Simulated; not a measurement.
Total energies of C$_{2}$H$_{2}$ClFO, SMILES `F[C@H]1O[C@@H]1Cl`.

```xyz
7

F    -1.5480    0.4141    0.9499
C    -0.5911   -0.3108    0.3472
O    -0.5386   -0.1910   -1.0346
C     0.5221    0.3614   -0.2908
Cl    2.0820   -0.4054   -0.4376
H    -0.5184   -1.3117    0.7625
H     0.5921    1.4434   -0.2966
```

The species carries charge 0 and has multiplicity 1. The structure was optimised at the PBE0-D4/def2-TZVP level. Basis def2-TZVPP, the Gaussian-basis code of the program.

RPA on PBE orbitals: Hartree–Fock energy of these orbitals -710.70492 Eh, correlation -1.53579 Eh (frozen core).

```
 functional  energy without D4 (Eh)  D4 term (kJ/mol)
LDA (SPW92)              -709.40755                 –
        PBE              -712.30683             -12.4
     revPBE              -712.59870             -43.6
     B97M-V              -712.58063                 –
      B3LYP              -712.76894             -20.1
    r2SCANh              -712.58977              -3.1
      BHLYP              -712.62910             -14.1
    LC-ωPBE              -712.48440                 –
    ωB97M-V              -712.66238                 –
     B2PLYP              -712.45712                 –
```

Task: Give the same for BLYP, r2SCAN, PBE0, r2SCAN0, HSE06 (plane-wave form), CAM-B3LYP, ωB97X-V, PBE-QIDH. (Best estimate.)

Result: Computed: 
```json
{"functional": "BLYP", "energy without D4 (Eh)": "-712.70589", "D4 term (kJ/mol)": "-28.4"}
{"functional": "r2SCAN", "energy without D4 (Eh)": "-712.60632", "D4 term (kJ/mol)": "-2.9"}
{"functional": "PBE0", "energy without D4 (Eh)": "-712.34312", "D4 term (kJ/mol)": "-10.3"}
{"functional": "r2SCAN0", "energy without D4 (Eh)": "-712.56626", "D4 term (kJ/mol)": "-3.4"}
{"functional": "HSE06 (plane-wave form)", "energy without D4 (Eh)": "-712.32414", "D4 term (kJ/mol)": "-9.5"}
{"functional": "CAM-B3LYP", "energy without D4 (Eh)": "-712.68266", "D4 term (kJ/mol)": "-10.3"}
{"functional": "ωB97X-V", "energy without D4 (Eh)": "-712.60969", "D4 term (kJ/mol)": "–"}
{"functional": "PBE-QIDH", "energy without D4 (Eh)": "-712.22107", "D4 term (kJ/mol)": "–"}
```

B3LYP takes the VWN-RPA correlation (the form of Gaussian; ORCA's B3LYP/G). HSE06 is the plane-wave form, built on full-range PBE exchange. The double hybrids freeze the cores in their second-order part.

LC-ωPBE has ω = 0.4 bohr⁻¹.

Wall-clock times of runs on this molecule (7 atoms): LC-wPBE/def2-TZVPP single point, 2 s; PBE0-D4/def2-TZVPP single point, 2.2 s; wB97X-V/def2-TZVPP single point, 5.5 s; wB97M-V/def2-TZVPP single point, 7.5 s; PBE0-D4/def2-TZVP relaxation, 23 s; PBE0-D4/def2-TZVP vibrational analysis, 95 s. They ran on 2 threads of Intel Xeon Platinum 8375C. The hosts were shared with other jobs. The program was a development build.
